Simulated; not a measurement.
Results of PBE0 (plane waves, PAW) for rock-salt SrS.

The run printed, among other lines:

```
WARN output.stress: scf.exx.energy_threshold = 1e-6 eV is looser than the 2e-8 eV advised for a stress under a hybrid functional (1e-8 eV for each atom of the …
Crystal: 2 atoms, lattice volume = 54.904 Å³
Basis set: ecut = 460 eV, 1243 PW (Γ), exchange–correlation on 60×60×60 points (8 copies of the dense FFT grid, shifted against one another)
Bands: 12, of which v1, the nominal top of the filled ones, is band 8 counted from 1 (7 counted from 0)
Symmetry: 48 space group operations
Space group: Fm-3m (ITA 225), of the structure as read, at distance tolerance 3.8e-5 Å
k-points: 29 of 512
Functional: x = pbe(κ = 0.804, μ = 0.2195149727645171), c = pbe(β = 0.06672455060314922), warm-up for x = 0.75 pbe(κ = 0.804, μ = 0.2195149727645171) + 0.25 exact, c = pbe(β = 0.06672455060314922)
SCF iter   1: F=—  HF=-4450.612191 eV  |F-HF|=—  |Δ(HF+E_count)|=         —  Δρ=1.25e-3  dr2=1.19e-3
SCF iter   2: F=-4450.612336 eV  HF=-4450.612397 eV  |F-HF|=6.09e-5  |Δ(HF+E_count)|=   2.05e-4  Δρ=4.62e-4  dr2=1.09e-4
Crystal: 2 atoms, lattice volume = 54.904 Å³
Initial density: handed on by an earlier stage of this run
Functional: x = 0.75 pbe(κ = 0.804, μ = 0.2195149727645171) + 0.25 exact, c = pbe(β = 0.06672455060314922)
  ...
Crystal: 2 atoms, lattice volume = 54.904 Å³
SCF iter   5: F=—  HF=-4453.967186 eV  |F-HF|=—  |Δ(HF+E_count)|=   3.62e-9  Δρ=6.15e-7  dr2=3.63e-10
SCF iter   6: F=-4453.967186 eV  HF=-4453.967186 eV  |F-HF|=0.00e0  |Δ(HF+E_count)|=  1.27e-10  Δρ=2.19e-8  dr2=1.12e-11
SCF 3 converged in 6 iterations: F = -4453.967186 eV  dr2 = 1.12e-11
Free energy (F): -4453.967186 eV
Internal energy: -4453.967186 eV  (E = F + TS)
E sigma→0 (E₀):  -4453.967186 eV
Fermi energy:    6.796228 eV
--- Forces (eV/Å), atoms counted from 1 ---
  atom   1  Sr    -0.00000000     0.00000000     0.00000000
  atom   2  S      0.00000000     0.00000000     0.00000000
--- Stress (GPa, compression-positive) ---
       -0.000202      -0.000000      -0.000000
       -0.000000      -0.000202       0.000000
       -0.000000       0.000000      -0.000202
  P = ⅓ Tr σ = -0.0002 GPa (-0.002 kbar)
```

Task: Write an input file that could have produced this run (the log leaves some choices open).

Result: This is not unique; one that fits is 
Input:
```yaml
crystal:
  lattice:
    - [0.0, 3.0166452019, 3.0166452019]
    - [3.0166452019, 0.0, 3.0166452019]
    - [3.0166452019, 3.0166452019, 0.0]
  atoms:
    - { symbol: Sr, position: [0.0, 0.0, 0.0] }
    - { symbol: S, position: [0.5, 0.5, 0.5] }
basis:
  ecutwfc: 460
  ecutrho_ratio: 4
  xc_grid: 2
kpoints:
  mp_grid: { grid: [8, 8, 8] }
hamiltonian:
  xc: pbe0
  dispersion: none
  pseudopotentials: { kind: paw }
scf:
  occupations: { method: fermi_dirac, width: 0.01 }
  convergence: { dr2_threshold: 0.0000000002 }
output:
  forces: true
  stress: true
  eigenvalues: true
```

The PAW data were made under PBE.

The program is a quantum-chemistry and plane-wave code.
